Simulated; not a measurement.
System: CH3N (charge 0, singlet). 
Geometry from a B3LYP-D3(BJ)/def2-TZVP optimisation:
```
C
N 1 1.2631
H 2 1.0217 1 111.31
H 1 1.0903 2 118.89 3 -180.00
H 1 1.0949 4 116.21 2 -180.00
```
Charge 0, spin multiplicity 1.

Basis-set convergence of Hartree-Fock and CCSD correlation energies (hartree) with the program. Cores are frozen in the correlated levels unless marked. No spin-orbit coupling. Non-relativistic.

```tsv
basis	functions	E(HF)	E(corr, CCSD)
cc-pVDZ	43	-94.03930	-0.32430
cc-pVTZ	102	-94.06771	-0.38822
cc-pVQZ	200	-94.07484	-0.40816
```

Extrapolating the two largest sets (X = 3 and 4) as X^-3: E(corr) = (64·(-0.40816) - 27·(-0.38822))/37 = -0.4227 Eh, an estimate of the basis-set limit. The largest set recovers 96.6 % of it, the smallest 76.7 %.
